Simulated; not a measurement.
Job for the program: R-r2SCAN/def2-TZVPPD on HCl (SMILES Cl). Files ending in .json are basis or fitting sets from the Basis Set Exchange.

Input:
```yaml
crystal:
  periodic: [false, false, false]
  atoms:
    - {symbol: Cl, position_ang: [0.37861971, 0.13707633, 3.59988699]}
    - {symbol: H, position_ang: [0.00556991, 0.32240905, 2.38102739]}
basis:
  gaussian:
    orbitals: def2-TZVPPD.json
hamiltonian:
  xc: {name: r2SCAN}
scf: {lower_state_search: off}
```

Output:

```
WARN dft: RAYON_NUM_THREADS=1 ignored (pool sized by the plan → 1); use --threads N
Functional definition: r2SCAN
these checks for a lower state are left out or cut short: stability, starts, cluster_reference, orbital_swaps, neighbouring_geometries, increment
integrals: 0.01 GiB planned
383 factors; their error is unknown
mean field: 0.12 GiB planned
mean field evaluation 1: about -12538.4017 eV, gradient 1.0e1 eV
mean field evaluation 2: about -12538.4535 eV, gradient 1.1e1 eV
mean field evaluation 4: about -12538.6569 eV, gradient 3.4e-1 eV
mean field evaluation 8: about -12538.6496 eV, gradient 1.7e-3 eV
mean field -12538.64958751 eV, -460.7868733391 hartree, gradient 4.6e-6 eV, S^2 0.000000; 0 other end points of the search recorded, 0 dependent functions left out
reference -12538.64960450 eV, -460.7868739633 hartree; 9, 9 occupied and 59, 59 virtual orbitals, 383 factors
Total energy: -12538.64960450 eV, -460.7868739633 hartree
Checks for a lower state left out: stability, starts, cluster_reference, orbital_swaps, neighbouring_geometries, increment
```

The calculation finished and met its thresholds.

Cost: about 0.7 core-seconds (a rough figure).
